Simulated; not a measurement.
Input:
A basis named .json is the Basis Set Exchange file of that set.

Input:
```yaml
crystal:
  periodic: [false, false, false]
  atoms:
    - {symbol: Li, position_ang: [0.00000000, 0.00000000, 0.00000000]}
basis:
  gaussian:
    orbitals: def2-TZVPPD.json
magnetization: {spin_polarized: true, initial_magnetization: 1}
correlation: {method: ccsd_t, electrons: outside_noble_gas}
scf: {lower_state_search: full}
```

**Question.** Predict the final energy.

**Answer.** -7.43268 Eh (CCSD(T)/def2-TZVPPD). The basis has 22 functions.
